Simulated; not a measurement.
# C2H4 (ethylene): HSE06/def2-TZVP

Aim: the energy change on altering one bond length of C2H4 (ethylene) at HSE06/def2-TZVP, from 2 runs. 

The results are computed with an electronic-structure code.

43 further runs of the same task are left out: 43 set aside as unsound or not needed.

**1. The structure to begin with**

The species is C2H4 (6 atoms), meant as a singlet with charge 0. SMILES: `C=C`. The coordinates come from a PBE0-D4/def2-TZVP relaxation.

Bond lengths: C1–C2 1.323 Å, C1–H3 1.085 Å, C1–H4 1.085 Å, C2–H5 1.085 Å, C2–H6 1.085 Å. Angles: C1–C2–H5 121.7°, C1–C2–H6 121.7°, C2–C1–H3 121.7°, C2–C1–H4 121.7°, H5–C2–H6 116.7°, H3–C1–H4 116.7°.

**2. The energy at HSE06/def2-TZVP**

input.yaml

```yaml
crystal:
  periodic: [false, false, false]
  atoms:
    - {symbol: C, position_ang: [-0.087440, -0.639940, -0.142820]}
    - {symbol: C, position_ang: [0.087490, 0.639940, 0.142810]}
    - {symbol: H, position_ang: [0.031980, -1.412740, 0.608940]}
    - {symbol: H, position_ang: [-0.357440, -0.969100, -1.140500]}
    - {symbol: H, position_ang: [-0.032090, 1.412740, -0.608910]}
    - {symbol: H, position_ang: [0.357510, 0.969090, 1.140480]}
basis:
  gaussian:
    orbitals: def2-TZVP
hamiltonian:
  xc: {name: HSE06}
accuracy: high
output: {orbitals: {seedname: orbitals}}
```

The run is started by

```bash
$ dft run input.yaml --threads 1 --pin off --max-ram 3480MiB --events-out events.jsonl --progress --plain --runs-dir runs
```

Log:

```text
Warning: RAYON_NUM_THREADS=1 ignored (pool sized by the plan → 1); use --threads N
Functional definition: HSE06
  name "HSE06"
  parameter a = 0.25
  parameter omega = 0.11/bohr
  exchange = pbe_x - a*pbe_x_sr(omega) + a*exact_x_sr(omega)
  correlation = pbe_c
1577 factors; integrals over basis functions are off by at most 3.5e-9 eV
72 factors; integrals over basis functions are off by at most 2.3e-9 eV
mean field evaluation 1: about -2130.8366 eV, gradient 4.8e1 eV
mean field evaluation 2: about -2128.8753 eV, gradient 5.3e1 eV
mean field evaluation 4: about -2136.2908 eV, gradient 3.4e-1 eV
mean field evaluation 8: about -2136.2885 eV, gradient 4.0e-3 eV
mean field evaluation 16: about -2136.2885 eV, gradient 1.2e-8 eV
mean field -2136.28849399 eV, -78.5071541257 hartree, gradient 1.3e-8 eV, S^2 0.000000; 0 other end points of the search recorded, 0 dependent functions left out
reference -2136.28849700 eV, -78.5071542362 hartree; 8, 8 occupied and 78, 78 virtual orbitals, 1577 factors
Total energy: -2136.28849700 eV, -78.5071542362 hartree
```

Wall time 2.7 s (1 thread of Arm Neoverse V2, shared host); peak memory 0.19 GiB.

**3. The distorted shape, same level**

run.yaml

```yaml
basis:
  gaussian:
    orbitals: def2-TZVP
crystal:
  periodic: [false, false, false]
  atoms:
    - {symbol: C, position_ang: [-0.051569, -0.871761, 0.082677]}
    - {symbol: C, position_ang: [0.123361, 0.408119, 0.368307]}
    - {symbol: H, position_ang: [0.067851, -1.644561, 0.834437]}
    - {symbol: H, position_ang: [-0.321569, -1.200921, -0.915003]}
    - {symbol: H, position_ang: [-0.032090, 1.412740, -0.608910]}
    - {symbol: H, position_ang: [0.393381, 0.737269, 1.365977]}
hamiltonian:
  xc: {name: HSE06}
accuracy: high
output: {orbitals: {seedname: orbitals}}
```

The run is started by

```bash
$ dft run run.yaml --threads 1 --pin off --max-ram 3480MiB --events-out events.jsonl --progress --plain --runs-dir runs
```

Log (excerpt; [...] marks lines left out):

```text
Warning: RAYON_NUM_THREADS=1 ignored (pool sized by the plan → 1); use --threads N
[... 6 set-up lines as earlier in the session ...]
1581 factors; integrals over basis functions are off by at most 3.5e-9 eV
75 factors; integrals over basis functions are off by at most 1.2e-9 eV
mean field evaluation 1: about -2129.3889 eV, gradient 4.8e1 eV
mean field evaluation 2: about -2125.5105 eV, gradient 5.9e1 eV
mean field evaluation 4: about -2135.2319 eV, gradient 4.6e-1 eV
mean field evaluation 8: about -2135.2276 eV, gradient 7.2e-2 eV
mean field evaluation 16: about -2135.2276 eV, gradient 6.6e-7 eV
mean field -2135.22757639 eV, -78.4681661232 hartree, gradient 4.4e-8 eV, S^2 0.000000; 0 other end points of the search recorded, 0 dependent functions left out
reference -2135.22757947 eV, -78.4681662364 hartree; 8, 8 occupied and 78, 78 virtual orbitals, 1581 factors
Total energy: -2135.22757947 eV, -78.4681662364 hartree
```

Wall time 2.7 s (1 thread of Arm Neoverse V2, shared host); peak memory 0.19 GiB.

**4. What came out**

At HSE06/def2-TZVP:

```
                                                         quantity         value
                                        first shape: total energy  -78.50715 Eh
                                         first shape: HOMO energy      -7.50 eV
                                         first shape: LUMO energy      -0.25 eV
                                       first shape: HOMO–LUMO gap       7.25 eV
                                    distorted shape: total energy  -78.46817 Eh
                                     distorted shape: HOMO energy      -7.57 eV
                                     distorted shape: LUMO energy      -0.27 eV
                                   distorted shape: HOMO–LUMO gap       7.30 eV
energy change with the C2–H5 bond stretched from 1.085 to 1.410 Å      1.061 eV
```

In words: With the C2–H5 bond stretched from 1.085 to 1.410 Å the energy rises by 1.06 eV (24 kcal/mol). The first shape isn't relaxed at this level, so the change isn't measured from a minimum.
